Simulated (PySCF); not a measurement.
Compound: benzyl fluoride, C7H7F.
Numbering: `[F:1][CH2:2][c:3]1[cH:4][cH:5][cH:6][cH:7][cH:8]1` (hydrogens: H9, H10 on C2; H11 on C4; H12 on C5; H13 on C6; H14 on C7; H15 on C8)

Structure used (PBE0-D3(BJ)/def2-SVP), in Å, numbered top down from 1:
```xyz
15
C7H7F angstrom
F      2.6816   -1.3345    0.1223
C      2.2008   -0.0545    0.1861
C      0.7053   -0.0154    0.0469
C      0.0477    1.2112   -0.0912
C     -1.3399    1.2588   -0.1928
C     -2.0855    0.0796   -0.1635
C     -1.4328   -1.1440   -0.0325
C     -0.0432   -1.1926    0.0742
H      2.6768    0.5421   -0.6119
H      2.5047    0.3793    1.1560
H      0.6262    2.1397   -0.1206
H     -1.8435    2.2226   -0.2994
H     -3.1742    0.1166   -0.2458
H     -2.0092   -2.0722   -0.0134
H      0.4755   -2.1476    0.1730
```

Linear response at CAM-B3LYP/def2-SVPD (PySCF, frozen core in the response, non-relativistic).

Static isotropic polarisability: 80.16 au (11.88 Å³), principal values 51.4, 88.6, 100.5 au.

Question: What is the polarisability at 1064 nm and at the sodium D line?

Answer: 81.04 au at 1064 nm (+1.1 %), 83.18 au at 589.3 nm (+3.8 %). The rise at 589.3 nm is 3.42 times that at 1064 nm; a pure ω² law gives 3.26. The lowest singlet lies at 229 nm, shorter than both wavelengths.

Question: What is the isotropic C6 coefficient between two such molecules, C6 = (3/π)∫α(iω)² dω?

Answer: 2527 au (Eh·bohr⁶) by a ten-point quadrature over imaginary frequencies, which is 1510 eV·Å⁶ or 146 J·nm⁶/mol.

Question: Which effective excitation energy ω̄ makes London's formula C6 = (3/4)α²ω̄ exact here?

Answer: ω̄ = 4·C6/(3α²) = 0.524 Eh = 14.3 eV. A one-pole form α(ω) = α/(1 − ω²/ω̄²) fitted to the 1064 nm value gives 11.2 eV.

Question: How many electrons N does the Slater–Kirkwood formula C6 = (3/4)·√N·α^(3/2) need to give this C6?

Answer: N = (4·C6/3)²/α³ = 22.0; the species has 58 electrons in all.

Question: What molar refraction at the D line follows from R = (4π/3)·N_A·α′, with α′ the polarisability volume?

Answer: α′ = 12.33 Å³ gives R = 31.09 cm³/mol, for isolated, non-vibrating species.

Question: The lowest 6 singlets have (eV, f): 5.42, 0.002; 6.09, 0.019; 7.00, 0.449; 7.03, 0.643; 7.10, 0.117; 7.29, 0.004. What share of the static polarisability do they carry in the sum over states α = Σ f/ω²?

Answer: 18.60 au, 23.2 % of α; the largest term, 9.63 au, is that of the state at 7.03 eV. Their oscillator strengths add up to 1.23. Higher states carry the rest.

Question: What n − 1 at the D line would an ideal gas of it have at 273.15 K and 1 atm (2.6868 × 10¹⁹ cm⁻³), by n − 1 = 2π·N·α′?

Answer: 20.81 × 10⁻⁴, a formal value whether or not that pressure can be reached.

Question: How anisotropic is the static polarisability, by Δα² = ½[(α1 − α2)² + (α2 − α3)² + (α3 − α1)²]?

Answer: Δα = 44.4 au, or 0.55 of the isotropic value.

Question: What three-body coefficient follows from the one-pole estimate C9 = (3/4)·α·C6?

Answer: 152000 au. This is an estimate from the two numbers above, not a computed integral.

On Arm Neoverse V1, one thread, shared host, this took 66 s (with the writing of density and orbital grids) and 0.99 GiB of memory at its peak. This is the whole response run at CAM-B3LYP/def2-SVPD, SCF included.

One conformer stands for the species.
